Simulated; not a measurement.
# Nudged elastic band run: H₇NSi

Input:

```yaml
crystal:
  periodic: [false, false, false]
  atoms:
    - { symbol: Si, position_ang: [-0.257511, 0.557452, -0.013594] }
    - { symbol: "N", position_ang: [0.047347, -0.091393, 1.585665] }
    - { symbol: H, position_ang: [-0.756423, -0.43074, 2.123272] }
    - { symbol: H, position_ang: [0.672532, 0.433869, 2.204779] }
    - { symbol: H, position_ang: [1.07665, 0.817849, -0.657553] }
    - { symbol: H, position_ang: [-1.046542, 1.84944, -0.08425] }
    - { symbol: H, position_ang: [-1.02587, -0.480824, -0.784931] }
    - { symbol: H, position_ang: [1.652769, -2.911086, 1.980276] }
    - { symbol: H, position_ang: [1.286247, -2.246767, 1.825836] }
basis:
  gaussian: { orbitals: def2-SVP }
hamiltonian:
  xc: pbe
  dispersion: d4
neb:
  order_check: false
  images: 7
  f_tol: 0.03
  max_iterations: 60
  final_atoms:
    - { symbol: Si, position_ang: [0.45819557, 0.0814376, -0.39696368] }
    - { symbol: "N", position_ang: [-0.11471499, -0.66695329, 2.32245307] }
    - { symbol: H, position_ang: [-1.12292776, -0.72411007, 2.52165104] }
    - { symbol: H, position_ang: [0.26788218, -0.00510828, 3.01166676] }
    - { symbol: H, position_ang: [0.76081676, 0.47528696, -1.83082756] }
    - { symbol: H, position_ang: [0.3034495, 1.36892376, 0.3595147] }
    - { symbol: H, position_ang: [-0.81111421, -0.71850754, -0.44919425] }
    - { symbol: H, position_ang: [1.63617159, -0.72641818, 0.06515448] }
    - { symbol: H, position_ang: [0.27144037, -1.58675097, 2.57604545] }
  initial_path:
    images:
      - { positions_ang: [[-0.257511, 0.557452, -0.013594], [0.047347, -0.091393, 1.585665], [-0.756423, -0.43074, 2.123272], [0.672532, 0.433869, 2.204779], [1.07665, 0.817849, -0.657553], [-1.046542, 1.84944, -0.08425], [-1.02587, -0.480824, -0.784931], [1.652769, -2.911086, 1.980276], [1.286247, -2.246767, 1.825836]] }
      - { positions_ang: [[-0.19352047, 0.4423837, -0.00120846], [0.03408151, -0.10456778, 1.73737114], [-0.78742772, -0.44375477, 2.26400733], [0.72114323, 0.34459149, 2.34163216], [1.15150865, 0.65519117, -0.60386198], [-0.96051563, 1.7188767, -0.14244463], [-0.93792614, -0.62078743, -0.73417006], [1.47270435, -2.51832026, 1.59406301], [1.14915123, -1.97581282, 1.7241115]] }
      - { positions_ang: [[-0.12952995, 0.32731541, 0.01117707], [0.02081602, -0.11774257, 1.88907729], [-0.81843244, -0.45676954, 2.40474265], [0.76975445, 0.25531398, 2.47848531], [1.2263673, 0.49253334, -0.55017097], [-0.87448926, 1.58831341, -0.20063925], [-0.84998228, -0.76075085, -0.68340912], [1.2926397, -2.12555453, 1.20785001], [1.01205546, -1.70485864, 1.62238699]] }
      - { positions_ang: [[-0.06553942, 0.21224711, 0.02356261], [0.00755052, -0.13091735, 2.04078343], [-0.84943716, -0.46978431, 2.54547798], [0.81836568, 0.16603647, 2.61533847], [1.30122595, 0.3298755, -0.49647995], [-0.7884629, 1.45775011, -0.25883388], [-0.76203842, -0.90071428, -0.63264818], [1.11257506, -1.73278879, 0.82163702], [0.87495969, -1.43390446, 1.52066249]] }
      - { positions_ang: [[-0.00154889, 0.09717881, 0.03594814], [-0.00571497, -0.14409214, 2.19248958], [-0.88044188, -0.48279908, 2.68621331], [0.86697691, 0.07675896, 2.75219162], [1.3760846, 0.16721767, -0.44278893], [-0.70243653, 1.32718682, -0.3170285], [-0.67409456, -1.04067771, -0.58188724], [0.93251041, -1.34002306, 0.43542403], [0.73786392, -1.16295028, 1.41893799]] }
      - { positions_ang: [[0.11338722, 0.09324351, -0.07227981], [-0.03296497, -0.27480742, 2.22498045], [-0.94106335, -0.54312683, 2.64507274], [0.71720323, 0.05629215, 2.81706041], [1.22226764, 0.24423499, -0.78979859], [-0.45096502, 1.33762106, -0.1478927], [-0.70834948, -0.96013517, -0.54871399], [1.1084257, -1.18662184, 0.34285664], [0.62125803, -1.26890045, 1.70821485]] }
      - { positions_ang: [[0.22832334, 0.08930821, -0.18050777], [-0.06021498, -0.40552271, 2.25747132], [-1.00168482, -0.60345458, 2.60393217], [0.56742954, 0.03582534, 2.88192919], [1.06845068, 0.32125232, -1.13680824], [-0.19949352, 1.34805529, 0.0212431], [-0.74260439, -0.87959262, -0.51554075], [1.284341, -1.03322062, 0.25028925], [0.50465214, -1.37485062, 1.99749172]] }
      - { positions_ang: [[0.34325945, 0.08537291, -0.28873573], [-0.08746499, -0.536238, 2.2899622], [-1.06230629, -0.66378233, 2.56279161], [0.41765586, 0.01535853, 2.94679797], [0.91463372, 0.39826964, -1.4838179], [0.05197799, 1.35848953, 0.1903789], [-0.7768593, -0.79905008, -0.4823675], [1.4602563, -0.8798194, 0.15772187], [0.38804626, -1.4808008, 2.28676858]] }
      - { positions_ang: [[0.45819557, 0.0814376, -0.39696368], [-0.11471499, -0.66695329, 2.32245307], [-1.12292776, -0.72411007, 2.52165104], [0.26788218, -0.00510828, 3.01166676], [0.76081676, 0.47528696, -1.83082756], [0.3034495, 1.36892376, 0.3595147], [-0.81111421, -0.71850754, -0.44919425], [1.63617159, -0.72641818, 0.06515448], [0.27144037, -1.58675097, 2.57604545]] }
```

Run as:

```bash
$ dft run input.yaml --threads 2 --pin off --max-ram 3072MiB --backend cpu --events-out ev --progress --plain --runs-dir out
```

Output, in part (warnings, iteration lines, the closing report on the highest movable image, with atoms numbered from 0):

```
NEB end point (image 0): max|allowed force component| = 2.905e-2 eV/Å (the criterion of neb.relax_end_points is 1.000e-2)
NEB end point (image 8): max|allowed force component| = 3.392e-3 eV/Å (the criterion of neb.relax_end_points is 1.000e-2)
NEB iter   1: max|band force component| = 5.662e0 eV/Å  barrier→ = 3.2788 eV  barrier← = 3.2691 eV  Δτ_max = 0.2000 Å  (211 SCF iters)
NEB iter   2: max|band force component| = 2.129e0 eV/Å  barrier→ = 1.9473 eV  barrier← = 1.9375 eV  Δτ_max = 0.2000 Å  (178 SCF iters)
NEB iter   3: max|band force component| = 5.259e0 eV/Å  barrier→ = 1.4498 eV  barrier← = 1.4401 eV  Δτ_max = 0.1000 Å  (194 SCF iters)
NEB iter   4: max|band force component| = 9.546e-1 eV/Å  barrier→ = 1.2986 eV  barrier← = 1.2889 eV  Δτ_max = 0.0621 Å  (176 SCF iters)
NEB iter   5: max|band force component| = 6.344e-1 eV/Å  barrier→ = 1.2631 eV  barrier← = 1.2533 eV  CI = image 5  Δτ_max = 0.2000 Å  (177 SCF iters)
NEB iter   6: max|band force component| = 1.151e0 eV/Å  barrier→ = 1.6523 eV  barrier← = 1.6425 eV  CI = image 5  Δτ_max = 0.1019 Å  (182 SCF iters)
NEB iter   7: max|band force component| = 1.263e0 eV/Å  barrier→ = 1.7189 eV  barrier← = 1.7091 eV  CI = image 5  Δτ_max = 0.1011 Å  (178 SCF iters)
NEB iter   8: max|band force component| = 6.151e-1 eV/Å  barrier→ = 1.6787 eV  barrier← = 1.6689 eV  CI = image 5  Δτ_max = 0.0982 Å  (172 SCF iters)
NEB iter   9: max|band force component| = 2.743e-1 eV/Å  barrier→ = 1.6716 eV  barrier← = 1.6618 eV  CI = image 5  Δτ_max = 0.0473 Å  (180 SCF iters)
NEB iter  10: max|band force component| = 1.511e-1 eV/Å  barrier→ = 1.6650 eV  barrier← = 1.6552 eV  CI = image 5  Δτ_max = 0.0234 Å  (174 SCF iters)
NEB iter  11: max|band force component| = 1.015e-1 eV/Å  barrier→ = 1.6626 eV  barrier← = 1.6528 eV  CI = image 5  Δτ_max = 0.0324 Å  (175 SCF iters)
NEB iter  12: max|band force component| = 1.031e-1 eV/Å  barrier→ = 1.6616 eV  barrier← = 1.6518 eV  CI = image 5  Δτ_max = 0.0161 Å  (169 SCF iters)
NEB iter  13: max|band force component| = 7.819e-2 eV/Å  barrier→ = 1.6603 eV  barrier← = 1.6505 eV  CI = image 5  Δτ_max = 0.0299 Å  (151 SCF iters)
NEB iter  14: max|band force component| = 5.289e-2 eV/Å  barrier→ = 1.6599 eV  barrier← = 1.6501 eV  CI = image 5  Δτ_max = 0.0138 Å  (163 SCF iters)
NEB iter  15: max|band force component| = 3.490e-2 eV/Å  barrier→ = 1.6598 eV  barrier← = 1.6500 eV  CI = image 5  Δτ_max = 0.0322 Å  (152 SCF iters)
NEB iter  16: max|band force component| = 6.192e-2 eV/Å  barrier→ = 1.6602 eV  barrier← = 1.6505 eV  CI = image 5  Δτ_max = 0.0161 Å  (161 SCF iters)
NEB iter  17: max|band force component| = 4.226e-2 eV/Å  barrier→ = 1.6596 eV  barrier← = 1.6498 eV  CI = image 5  Δτ_max = 0.0104 Å  (158 SCF iters)
NEB iter  18: max|band force component| = 2.552e-2 eV/Å  barrier→ = 1.6594 eV  barrier← = 1.6497 eV  CI = image 5  Δτ_max = 0.0079 Å  (130 SCF iters)
NEB iter  19: max|band force component| = 2.305e-2 eV/Å  barrier→ = 1.6593 eV  barrier← = 1.6495 eV  CI = image 5  Δτ_max = 0.0000 Å  (196 SCF iters)
Total energy: -9469.56967793 eV, -348.0002669589 hartree
Atom 0 at     0.107128    -0.041252     0.101552 Å, force    -0.003995    -0.004171     0.001760 eV/Å
Atom 1 at     0.097390    -0.310061     2.014548 Å, force     0.014355     0.013710     0.005109 eV/Å
Atom 2 at    -0.823886    -0.389834     2.474093 Å, force    -0.000930    -0.005536    -0.005079 eV/Å
Atom 3 at     0.676593     0.358692     2.545301 Å, force    -0.007058     0.002167     0.004212 eV/Å
Atom 4 at     1.379884     0.430024    -0.544689 Å, force     0.001305    -0.000893    -0.000976 eV/Å
Atom 5 at    -0.694986     1.267768     0.191180 Å, force     0.000934    -0.000330    -0.001420 eV/Å
Atom 6 at    -0.817672    -0.919958    -0.691036 Å, force    -0.002160     0.002197     0.000550 eV/Å
Atom 7 at     1.040625    -1.622516     0.512850 Å, force     0.005575    -0.002141    -0.013040 eV/Å
Atom 8 at     0.684123    -1.275066     1.575702 Å, force    -0.008026    -0.005003     0.008885 eV/Å
Dipole moment:    -0.140202     0.162106     0.642821 e Å
```

The forces met the threshold. The band force fell under the threshold earlier too, but the program's further tests of the path sent the band on. A vibrational analysis at the climbing image gives one clearly imaginary mode, 1218i cm⁻¹: a first-order saddle point. The orbitals stay closed-shell, which can raise the energy where a bond breaks towards radicals; this wasn't checked here.

Final band (atoms are numbered from 1 in the order of the input):

| image | path coordinate (Å) | energy (eV) | Si1–N2 (Å) | H8–H9 (Å) | Si1–H8 (Å) |
| --- | --- | --- | --- | --- | --- |
| 0 | 0.00 | 0.00 | 1.75 | 0.77 | 4.43 |
| 1 | 0.69 | 0.00 | 1.75 | 0.77 | 4.08 |
| 2 | 1.39 | 0.02 | 1.75 | 0.77 | 3.64 |
| 3 | 2.08 | 0.10 | 1.75 | 0.78 | 3.01 |
| 4 | 2.78 | 0.60 | 1.79 | 0.81 | 2.37 |
| 5 | 3.47 | 1.66 | 1.93 | 1.17 | 1.88 |
| 6 | 4.47 | 0.82 | 2.31 | 1.89 | 1.55 |
| 7 | 5.47 | 0.16 | 2.70 | 2.37 | 1.50 |
| 8 | 6.48 | 0.01 | 2.88 | 2.98 | 1.50 |

The run took 83 s on 2 threads of Arm Neoverse V2, with other jobs on the host, peak memory 0.11 GiB.
